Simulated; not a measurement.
Pulling on the Cl1–H2 bond in HCl (multiplicity 1 held). Energies count from the point at 1.282 Å.


U- levels take the lowest unrestricted solution at each point, which mixes spins at long bonds. Active spaces are followed from rest. Curves can end on different states.

Correlated levels freeze the cores.

Run with Gaussian orbitals. Values without a source in brackets are computed.

Q: What energy at R = 5.128 Å does U-MP2/cc-pV(D+d)Z give?

A: 413 kJ/mol

Doubts at one or more of the structures used: a spin-contaminated determinant (U-MP2/cc-pV(D+d)Z).
